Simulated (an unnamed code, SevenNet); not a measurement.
Ladder of methods for the formation enthalpy of fluorite CaF2

Reference value: -4.242 eV/atom (measured, 298 K, copied from a table, unchecked, no zero-point or thermal correction, sources range from -4.242 to -4.210; as tabulated in the CRC Handbook).

```json
[
 {"level (code)": "SevenNet-l3i5 (SevenNet)", "value (eV/atom)": "-3.971"},
 {"level (code)": "LDA (unnamed code)", "value (eV/atom)": "-4.219"},
 {"level (code)": "PBE (unnamed code)", "value (eV/atom)": "-3.919"},
 {"level (code)": "PBEsol (unnamed code)", "value (eV/atom)": "-3.954"},
 {"level (code)": "r²SCAN (unnamed code)", "value (eV/atom)": "-4.244"},
 {"level (code)": "HSE06 (unnamed code)", "value (eV/atom)": "___"},
 {"level (code)": "PBE0 (unnamed code)", "value (eV/atom)": "___"}
]
```

Q: Fill in the missing entries.

A: 
- HSE06 (unnamed code), value (eV/atom): -4.080
- PBE0 (unnamed code), value (eV/atom): -4.098

Differences against the reference: SevenNet-l3i5 +0.271 eV/atom, LDA +0.023 eV/atom, PBE +0.323 eV/atom, PBEsol +0.288 eV/atom, r²SCAN -0.002 eV/atom, HSE06 +0.162 eV/atom, PBE0 +0.144 eV/atom.

Leaving aside SevenNet-l3i5, whose F2 reference lies outside its training data: Nearest, and too close to rank with a margin of 0.032 eV/atom (twice that across the reference) picked here for doubts on the reference and the settings, and for temperature and zero-point motion: r²SCAN (-0.002 eV/atom), LDA (+0.023 eV/atom). PBE (+0.323 eV/atom) lies farthest from it. A second code gives formation enthalpies about 0.08 eV per F atom lower than the unnamed code's, so the very small differences of r²SCAN and LDA are not settled.

The reference has no zero-point or thermal correction, while the calculations are for a static lattice, so the differences are not the levels' errors alone.  SevenNet-l3i5: a reference is a gas molecule, outside the model's training data. HSE06, PBE0: the Ca reference is a metal, where hybrids are sensitive to the k mesh and can open a false gap. Values are at the level's own equilibrium cell; PBE0 at the r²SCAN cell. The unnamed code's density-functional and Hartree–Fock values are scalar-relativistic unless marked +SOC, with PAW data made under PBE.

Machine-learned potentials (SevenNet-l3i5) are trained on DFT data, which may include these solids.

Differences are worked out from the printed values.
